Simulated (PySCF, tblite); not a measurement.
# methyl acetate (C₃H₆O₂): a rotation path, then NMR shifts and spin-spin couplings on frames, part 2 of 3

tblite 0.8.0 and PySCF 2.14.0. Atoms count from 0. Earlier steps stand in the parts before.

### 7 Nuclear shieldings: image 4, PBE0/pcSseg-1

What the job is given:

```
{"job": {"kind": "nmr", "xc": "PBE0", "basis": "pcSseg-1", "pop": false}, "charge": 0, "multiplicity": 1}
C      1.650000     0.010600    -0.167400
O      0.649700     0.618500     0.626400
C     -0.507900    -0.112000     0.794000
C     -1.522800     0.111200    -0.293200
O     -0.681300    -0.791400     1.760300
H      1.264400    -0.268700    -1.154200
H      2.054400    -0.878700     0.326000
H      2.434900     0.755200    -0.281600
H     -1.040700     0.274500    -1.253200
H     -2.083500     1.010100    -0.039600
H     -2.211800    -0.726800    -0.343400
```

With the program's defaults for keys left out, this is: GIAO PBE0/pcSseg-1 NMR shielding, non-relativistic, gas phase.

Output:

```text
coarse grid: 9152 points
cycle   1  E = -267.8341989761  dE =  6.985e-01  |g| = 8.977e-01  |ddm| = 2.762e+00
cycle   2  E = -267.4909877515  dE =  3.432e-01  |g| = 1.639e+00  |ddm| = 1.614e+00
cycle   3  E = -267.9760621678  dE = -4.851e-01  |g| = 2.312e-01  |ddm| = 1.157e+00
cycle   4  E = -267.9856073349  dE = -9.545e-03  |g| = 8.018e-02  |ddm| = 2.016e-01
cycle   5  E = -267.9865957231  dE = -9.884e-04  |g| = 2.141e-02  |ddm| = 5.246e-02
cycle   6  E = -267.9866929615  dE = -9.724e-05  |g| = 4.406e-03  |ddm| = 1.520e-02
cycle   7  E = -267.9866966261  dE = -3.665e-06  |g| = 1.027e-03  |ddm| = 2.982e-03
final grid: 88272 points
cycle   8  E = -268.0377092951  dE = -7.961e-06  |g| = 1.390e-02  |ddm| = 1.808e-02
cycle   9  E = -268.0376482609  dE =  6.103e-05  |g| = 2.304e-02  |ddm| = 2.019e-02
cycle  10  E = -268.0377431996  dE = -9.494e-05  |g| = 2.862e-03  |ddm| = 1.352e-02
cycle  11  E = -268.0377446603  dE = -1.461e-06  |g| = 3.606e-04  |ddm| = 1.706e-03
cycle  12  E = -268.0377446829  dE = -2.255e-08  |g| = 1.109e-04  |ddm| = 3.280e-04
cycle  13  E = -268.0377446855  dE = -2.585e-09  |g| = 1.834e-05  |ddm| = 8.621e-05
cycle  14  E = -268.0377446855  dE = -7.299e-11  |g| = 5.340e-06  |ddm| = 1.961e-05
converged SCF energy = -268.0377446855

GIAO shielding tensors (ppm)
atom      isotropic    diamagn.    paramagn.     s11        s22        s33       span
  0 C      129.533     245.181    -115.648     97.708    108.595    182.295     84.587
  1 O      184.488     401.998    -217.510     80.411    158.401    314.651    234.240
  2 C        2.779     248.885    -246.106   -107.566     50.160     65.742    173.308
  3 C      165.494     251.026     -85.532    142.915    162.437    191.129     48.214
  4 O     -207.568     400.487    -608.055   -558.610   -334.832    270.739    829.349
  5 H       28.098      30.481      -2.382     24.446     27.011     32.838      8.392
  6 H       27.928      29.280      -1.352     23.961     26.152     33.671      9.710
  7 H       27.641      28.608      -0.967     24.505     25.571     32.847      8.342
  8 H       29.583      31.054      -1.470     25.499     30.036     33.214      7.715
  9 H       29.383      28.340       1.042     26.577     27.324     34.247      7.670
 10 H       29.874      29.188       0.686     26.068     28.017     35.537      9.469
```

Wall time 7 s (1 thread of Arm Neoverse V1, shared host); peak memory 0.56 GiB.

In short: δ C2 184.1, C0 57.4, C3 21.4, O4 543.6, H7 4.08, H6 3.79 ppm.

### 8 J couplings: image 4, B3LYP/pcJ-1

Settings changed since step 7:

```diff
@@ -1,2 +1,2 @@
-{"job": {"kind": "nmr", "xc": "PBE0", "basis": "pcSseg-1", "pop": false}, "charge": 0, "multiplicity": 1}
+{"job": {"kind": "j", "xc": "B3LYP", "basis": "pcJ-1"}, "charge": 0, "multiplicity": 1}
 C      1.650000     0.010600    -0.167400
```

With the program's defaults for keys left out, this is: B3LYP/pcJ-1 indirect spin-spin coupling, non-relativistic, gas phase.

Output:

```text
coarse grid: 9152 points
cycle   1  E = -268.1455414633  dE =  6.613e-01  |g| = 9.860e-01  |ddm| = 2.557e+00
cycle   2  E = -267.6769367577  dE =  4.686e-01  |g| = 1.882e+00  |ddm| = 1.841e+00
cycle   3  E = -268.3059506396  dE = -6.290e-01  |g| = 2.862e-01  |ddm| = 1.360e+00
cycle   4  E = -268.3201527837  dE = -1.420e-02  |g| = 1.089e-01  |ddm| = 2.496e-01
cycle   5  E = -268.3218942665  dE = -1.741e-03  |g| = 3.099e-02  |ddm| = 6.947e-02
cycle   6  E = -268.3220913548  dE = -1.971e-04  |g| = 5.674e-03  |ddm| = 2.057e-02
cycle   7  E = -268.3220971539  dE = -5.799e-06  |g| = 1.308e-03  |ddm| = 3.666e-03
final grid: 88272 points
cycle   8  E = -268.3821110548  dE = -1.293e-04  |g| = 8.335e-03  |ddm| = 1.347e-02
cycle   9  E = -268.3820912542  dE =  1.980e-05  |g| = 1.308e-02  |ddm| = 1.137e-02
cycle  10  E = -268.3821223514  dE = -3.110e-05  |g| = 2.437e-03  |ddm| = 8.042e-03
cycle  11  E = -268.3821233003  dE = -9.489e-07  |g| = 7.622e-04  |ddm| = 1.665e-03
cycle  12  E = -268.3821233851  dE = -8.478e-08  |g| = 3.022e-04  |ddm| = 5.840e-04
cycle  13  E = -268.3821234018  dE = -1.673e-08  |g| = 1.891e-05  |ddm| = 2.006e-04
cycle  14  E = -268.3821234019  dE = -6.355e-11  |g| = 8.121e-06  |ddm| = 2.220e-05
converged SCF energy = -268.3821234019

Indirect spin-spin couplings (Hz)
  i      j    bonds     total        FC       PSO       DSO        SD
  0 C    1 O    1     22.845    24.044    -1.086    -0.113         -
  0 C    2 C    2     -2.272    -1.940    -0.322    -0.009         -
  0 C    3 C    3      0.340     0.269     0.105    -0.034         -
  0 C    4 O    3     -0.636    -0.720     0.039     0.044         -
  0 C    5 H    1    141.921   140.941     0.214     0.766         -
  0 C    6 H    1    151.966   151.109     0.117     0.740         -
  0 C    7 H    1    153.939   153.127     0.107     0.706         -
  0 C    8 H    4      0.669     0.677    -0.143     0.136         -
  0 C   10 H    4     -0.413    -0.404     0.271    -0.280         -
  1 O    2 C    1     35.004    30.815     4.358    -0.169         -
  1 O    3 C    2    -10.303   -10.968     0.660     0.005         -
  1 O    5 H    2     -2.800    -2.043    -0.896     0.140         -
  1 O    6 H    2     -3.649    -2.983    -0.799     0.133         -
  1 O    7 H    2    -13.351   -12.641    -0.772     0.062         -
  1 O    8 H    3      0.584     0.407     0.221    -0.043         -
  1 O    9 H    3      1.485     1.433    -0.008     0.060         -
  1 O   10 H    3     -4.514    -4.608    -0.174     0.268         -
  2 C    3 C    1     59.997    61.548    -1.836     0.285         -
  2 C    4 O    1     28.306    13.243    15.157    -0.094         -
  2 C    5 H    3      1.855     1.888    -0.168     0.134         -
  2 C    6 H    3      0.639     0.702    -0.074     0.012         -
  2 C    7 H    3     10.402    10.409     0.528    -0.534         -
  2 C    8 H    2     -6.132    -5.976    -0.221     0.066         -
  2 C    9 H    2     -8.977    -9.073    -0.034     0.130         -
  2 C   10 H    2     -4.208    -3.903    -0.347     0.042         -
  3 C    4 O    2     -2.435    -4.030     1.547     0.048         -
  3 C    5 H    4     -0.277    -0.286    -0.146     0.156         -
  3 C    7 H    4     -0.278    -0.272     0.320    -0.325         -
  3 C    8 H    1    134.642   132.796     1.135     0.710         -
  3 C    9 H    1    131.996   130.082     1.231     0.682         -
  3 C   10 H    1    139.720   138.036     1.014     0.670         -
  4 O    8 H    3     -2.515    -2.909     0.060     0.335         -
  4 O    9 H    3     -1.540    -1.695    -0.050     0.204         -
  4 O   10 H    3     -0.275    -0.822     0.488     0.059         -
  5 H    6 H    2     -8.607    -8.611     2.481    -2.477         -
  5 H    7 H    2    -12.385   -12.351     2.585    -2.619         -
  6 H    7 H    2    -11.661   -11.626     2.658    -2.693         -
  7 H    9 H    5     -0.202    -0.098     1.093    -1.197         -
  8 H    9 H    2    -18.425   -18.580     2.642    -2.487         -
  8 H   10 H    2    -10.000   -10.107     2.877    -2.769         -
  9 H   10 H    2    -17.329   -17.452     2.765    -2.642         -
```

Run time: 17 s. Hardware: 1 thread of Arm Neoverse V1, shared host; peak memory 0.78 GiB.

This run: J(C0,H5) 149.3 Hz, J(C3,H8) 135.5 Hz, J(C2,C3) 60.0 Hz (means over like pairs).

### 9 Nuclear shieldings: image 6, PBE0/pcSseg-1

What the job is given:

```
{"job": {"kind": "nmr", "xc": "PBE0", "basis": "pcSseg-1", "pop": false}, "charge": 0, "multiplicity": 1}
C      1.596400     0.055800    -0.236500
O      0.775500     0.104300     0.911800
C     -0.552000    -0.095400     0.945800
C     -1.386500    -0.002600    -0.312500
O     -1.056200    -0.285300     2.019200
H      1.077200     0.299000    -1.162200
H      2.029700    -0.945200    -0.312700
H      2.397400     0.777900    -0.078700
H     -0.833800    -0.092300    -1.240200
H     -1.893000     0.961900    -0.290100
H     -2.149400    -0.775400    -0.269700
```

Level: GIAO PBE0/pcSseg-1 NMR shielding, non-relativistic, gas phase.

Output:

```text
coarse grid: 9152 points
cycle   1  E = -267.8370931453  dE =  7.304e-01  |g| = 9.006e-01  |ddm| = 2.755e+00
cycle   2  E = -267.4443022216  dE =  3.928e-01  |g| = 1.702e+00  |ddm| = 1.792e+00
cycle   3  E = -267.9774599534  dE = -5.332e-01  |g| = 2.657e-01  |ddm| = 1.354e+00
cycle   4  E = -267.9898820178  dE = -1.242e-02  |g| = 9.003e-02  |ddm| = 2.178e-01
cycle   5  E = -267.9911169562  dE = -1.235e-03  |g| = 2.464e-02  |ddm| = 5.666e-02
cycle   6  E = -267.9912506820  dE = -1.337e-04  |g| = 4.650e-03  |ddm| = 1.775e-02
cycle   7  E = -267.9912547689  dE = -4.087e-06  |g| = 1.097e-03  |ddm| = 3.214e-03
final grid: 88272 points
cycle   8  E = -268.0424748667  dE = -8.683e-06  |g| = 1.312e-02  |ddm| = 1.727e-02
cycle   9  E = -268.0424230158  dE =  5.185e-05  |g| = 2.142e-02  |ddm| = 1.915e-02
cycle  10  E = -268.0425049588  dE = -8.194e-05  |g| = 2.563e-03  |ddm| = 1.278e-02
cycle  11  E = -268.0425061276  dE = -1.169e-06  |g| = 3.921e-04  |ddm| = 1.562e-03
cycle  12  E = -268.0425061539  dE = -2.622e-08  |g| = 1.202e-04  |ddm| = 3.265e-04
cycle  13  E = -268.0425061569  dE = -3.044e-09  |g| = 1.934e-05  |ddm| = 9.597e-05
cycle  14  E = -268.0425061570  dE = -7.947e-11  |g| = 5.950e-06  |ddm| = 2.123e-05
converged SCF energy = -268.0425061570

GIAO shielding tensors (ppm)
atom      isotropic    diamagn.    paramagn.     s11        s22        s33       span
  0 C      129.742     245.653    -115.910    103.301    104.266    181.660     78.359
  1 O      143.978     397.784    -253.807    -80.445    238.109    274.268    354.713
  2 C       14.740     246.435    -231.696    -82.929     59.857     67.292    150.221
  3 C      173.024     252.351     -79.327    156.451    172.019    190.602     34.152
  4 O     -143.774     399.527    -543.301   -452.711   -247.442    268.832    721.543
  5 H       27.719      30.837      -3.118     24.400     27.805     30.950      6.550
  6 H       27.723      29.116      -1.393     23.891     25.545     33.731      9.840
  7 H       27.499      28.544      -1.045     23.773     25.724     33.000      9.227
  8 H       29.563      31.920      -2.357     24.298     30.492     33.898      9.600
  9 H       29.811      29.006       0.806     26.749     27.234     35.450      8.701
 10 H       29.809      29.012       0.797     26.055     27.968     35.405      9.350
```

It took 7 s on 1 thread of Arm Neoverse V1, shared host; peak memory 0.55 GiB.

Key values: δ C2 172.2, C0 57.2, C3 13.9, O4 479.9, H7 4.22, H5 4.00 ppm.

### 10 J couplings: image 6, B3LYP/pcJ-1

Settings changed since step 9:

```diff
@@ -1,2 +1,2 @@
-{"job": {"kind": "nmr", "xc": "PBE0", "basis": "pcSseg-1", "pop": false}, "charge": 0, "multiplicity": 1}
+{"job": {"kind": "j", "xc": "B3LYP", "basis": "pcJ-1"}, "charge": 0, "multiplicity": 1}
 C      1.596400     0.055800    -0.236500
```

With the program's defaults for keys left out, this is: B3LYP/pcJ-1 indirect spin-spin coupling, non-relativistic, gas phase.

Output:

```text
coarse grid: 9152 points
cycle   1  E = -268.1483592475  dE =  6.911e-01  |g| = 9.869e-01  |ddm| = 2.547e+00
cycle   2  E = -267.6108053091  dE =  5.376e-01  |g| = 1.954e+00  |ddm| = 2.065e+00
cycle   3  E = -268.3040762187  dE = -6.933e-01  |g| = 3.375e-01  |ddm| = 1.625e+00
cycle   4  E = -268.3237009626  dE = -1.962e-02  |g| = 1.214e-01  |ddm| = 2.756e-01
cycle   5  E = -268.3258195317  dE = -2.119e-03  |g| = 3.636e-02  |ddm| = 7.517e-02
cycle   6  E = -268.3261014023  dE = -2.819e-04  |g| = 6.301e-03  |ddm| = 2.434e-02
cycle   7  E = -268.3261085976  dE = -7.195e-06  |g| = 1.457e-03  |ddm| = 4.137e-03
final grid: 88272 points
cycle   8  E = -268.3864206364  dE = -1.296e-04  |g| = 7.664e-03  |ddm| = 1.324e-02
cycle   9  E = -268.3864038250  dE =  1.681e-05  |g| = 1.196e-02  |ddm| = 1.075e-02
cycle  10  E = -268.3864299417  dE = -2.612e-05  |g| = 2.415e-03  |ddm| = 7.762e-03
cycle  11  E = -268.3864308664  dE = -9.247e-07  |g| = 7.980e-04  |ddm| = 1.713e-03
cycle  12  E = -268.3864309624  dE = -9.604e-08  |g| = 3.005e-04  |ddm| = 5.693e-04
cycle  13  E = -268.3864309786  dE = -1.614e-08  |g| = 2.428e-05  |ddm| = 1.866e-04
cycle  14  E = -268.3864309787  dE = -1.137e-10  |g| = 8.302e-06  |ddm| = 2.767e-05
converged SCF energy = -268.3864309787

Indirect spin-spin couplings (Hz)
  i      j    bonds     total        FC       PSO       DSO        SD
  0 C    1 O    1     25.605    26.760    -1.040    -0.115         -
  0 C    2 C    2     -2.368    -2.057    -0.257    -0.054         -
  0 C    3 C    3      1.513     1.520    -0.008     0.000         -
  0 C    4 O    3     -0.216    -0.461     0.168     0.077         -
  0 C    5 H    1    142.479   141.495     0.212     0.772         -
  0 C    6 H    1    150.616   149.681     0.216     0.719         -
  0 C    7 H    1    153.341   152.469     0.172     0.700         -
  0 C    8 H    4      1.815     1.833    -0.298     0.280         -
  0 C   10 H    4      0.899     0.919     0.275    -0.295         -
  1 O    2 C    1     32.103    25.425     6.851    -0.173         -
  1 O    3 C    2     -5.727    -6.384     0.639     0.018         -
  1 O    5 H    2     -1.701    -1.034    -0.824     0.158         -
  1 O    6 H    2     -5.726    -5.190    -0.634     0.097         -
  1 O    7 H    2    -12.063   -11.471    -0.658     0.066         -
  1 O    8 H    3      1.702     1.505     0.176     0.022         -
  1 O    9 H    3      0.432     0.442    -0.165     0.155         -
  1 O   10 H    3     -0.451    -0.528    -0.174     0.251         -
  2 C    3 C    1     59.057    60.321    -1.554     0.289         -
  2 C    4 O    1     25.496    12.306    13.292    -0.101         -
  2 C    5 H    3      4.949     5.164    -0.295     0.080         -
  2 C    6 H    3      0.339     0.406     0.162    -0.230         -
  2 C    7 H    3      7.951     8.022     0.423    -0.494         -
  2 C    8 H    2     -4.159    -4.095    -0.081     0.016         -
  2 C    9 H    2     -7.575    -7.608    -0.111     0.144         -
  2 C   10 H    2     -5.592    -5.406    -0.284     0.098         -
  3 C    4 O    2     -2.594    -3.958     1.322     0.042         -
  3 C    6 H    4     -0.178    -0.177     0.169    -0.171         -
  3 C    7 H    4     -0.186    -0.169     0.295    -0.312         -
  3 C    8 H    1    132.011   130.098     1.201     0.712         -
  3 C    9 H    1    133.796   131.898     1.214     0.684         -
  3 C   10 H    1    140.741   139.027     1.038     0.676         -
  4 O    5 H    4      0.323    -0.046     0.117     0.252         -
  4 O    6 H    4     -0.272    -0.369    -0.106     0.204         -
  4 O    8 H    3     -3.060    -3.423     0.019     0.345         -
  4 O    9 H    3     -1.133    -1.285     0.014     0.138         -
  4 O   10 H    3     -0.839    -1.217     0.320     0.058         -
  5 H    6 H    2    -10.498   -10.508     2.579    -2.570         -
  5 H    7 H    2    -12.912   -12.906     2.575    -2.581         -
  5 H    8 H    5     -0.590    -0.936    -3.331     3.677         -
  5 H   10 H    5     -0.309    -0.274     0.782    -0.817         -
  6 H    7 H    2    -12.738   -12.722     2.669    -2.685         -
  6 H    9 H    5     -0.226    -0.116     1.381    -1.491         -
  6 H   10 H    5     -0.200    -0.102     0.748    -0.847         -
  7 H    8 H    5     -0.308    -0.237     0.841    -0.912         -
  7 H    9 H    5     -0.246    -0.141     0.903    -1.008         -
  8 H    9 H    2    -14.997   -15.144     2.725    -2.578         -
  8 H   10 H    2    -12.523   -12.647     2.755    -2.632         -
  9 H   10 H    2    -19.501   -19.626     2.639    -2.514         -
```

It took 17 s on 1 thread of Arm Neoverse V1, shared host; peak memory 0.78 GiB.

In short: J(C0,H5) 148.8 Hz, J(C3,H8) 135.5 Hz, J(C2,C3) 59.1 Hz (means over like pairs).

### 11 NMR shieldings: image 8, PBE0/pcSseg-1

What the job is given:

```
{"job": {"kind": "nmr", "xc": "PBE0", "basis": "pcSseg-1", "pop": false}, "charge": 0, "multiplicity": 1}
C      1.478200     0.266500    -0.239900
O      0.780000     0.090700     0.974200
C     -0.545100    -0.139000     1.004900
C     -1.279700    -0.207100    -0.312900
O     -1.081400    -0.279800     2.068400
H      1.112100     1.134600    -0.793900
H      1.416100    -0.622000    -0.873200
H      2.516600     0.433500     0.041700
H     -0.881800    -1.010200    -0.930000
H     -1.179900     0.731300    -0.854500
H     -2.329700    -0.395800    -0.110800
```

Method: GIAO PBE0/pcSseg-1 NMR shielding, non-relativistic, gas phase.

Output:

```text
coarse grid: 9152 points
cycle   1  E = -267.8440851381  dE =  7.299e-01  |g| = 8.940e-01  |ddm| = 2.766e+00
cycle   2  E = -267.4672851586  dE =  3.768e-01  |g| = 1.676e+00  |ddm| = 1.795e+00
cycle   3  E = -267.9830886901  dE = -5.158e-01  |g| = 2.585e-01  |ddm| = 1.346e+00
cycle   4  E = -267.9948840745  dE = -1.180e-02  |g| = 8.772e-02  |ddm| = 2.101e-01
cycle   5  E = -267.9960546652  dE = -1.171e-03  |g| = 2.416e-02  |ddm| = 5.506e-02
cycle   6  E = -267.9961824343  dE = -1.278e-04  |g| = 4.608e-03  |ddm| = 1.747e-02
cycle   7  E = -267.9961863760  dE = -3.942e-06  |g| = 1.090e-03  |ddm| = 3.060e-03
final grid: 88272 points
cycle   8  E = -268.0472915304  dE = -1.858e-05  |g| = 1.358e-02  |ddm| = 2.237e-02
cycle   9  E = -268.0472358684  dE =  5.566e-05  |g| = 2.214e-02  |ddm| = 2.017e-02
cycle  10  E = -268.0473241285  dE = -8.826e-05  |g| = 2.765e-03  |ddm| = 1.355e-02
cycle  11  E = -268.0473254946  dE = -1.366e-06  |g| = 4.325e-04  |ddm| = 1.701e-03
cycle  12  E = -268.0473255252  dE = -3.057e-08  |g| = 1.448e-04  |ddm| = 3.593e-04
cycle  13  E = -268.0473255295  dE = -4.340e-09  |g| = 2.282e-05  |ddm| = 1.106e-04
cycle  14  E = -268.0473255296  dE = -1.151e-10  |g| = 6.448e-06  |ddm| = 2.519e-05
converged SCF energy = -268.0473255296

GIAO shielding tensors (ppm)
atom      isotropic    diamagn.    paramagn.     s11        s22        s33       span
  0 C      130.968     246.693    -115.725    106.598    107.883    178.423     71.826
  1 O      143.063     397.794    -254.731    -82.790    239.564    272.415    355.206
  2 C       13.430     247.278    -233.848    -85.238     56.820     68.708    153.945
  3 C      166.999     253.517     -86.518    151.744    161.431    187.821     36.077
  4 O     -144.304     398.878    -543.182   -458.526   -227.560    253.174    711.700
  5 H       28.015      30.532      -2.517     24.873     26.471     32.703      7.830
  6 H       28.018      30.535      -2.518     24.875     26.471     32.707      7.833
  7 H       27.555      28.401      -0.846     23.719     26.023     32.922      9.203
  8 H       29.675      31.086      -1.411     25.817     29.230     33.979      8.162
  9 H       29.676      31.097      -1.421     25.809     29.248     33.972      8.163
 10 H       29.616      29.088       0.528     25.630     28.086     35.132      9.502
```

Wall time 7 s (1 thread of Arm Neoverse V1, shared host); peak memory 0.56 GiB.

Key values: δ C2 173.5, C0 56.0, C3 19.9, O4 480.4, H7 4.16, H5 3.70 ppm.

[end of part 2 of 3]
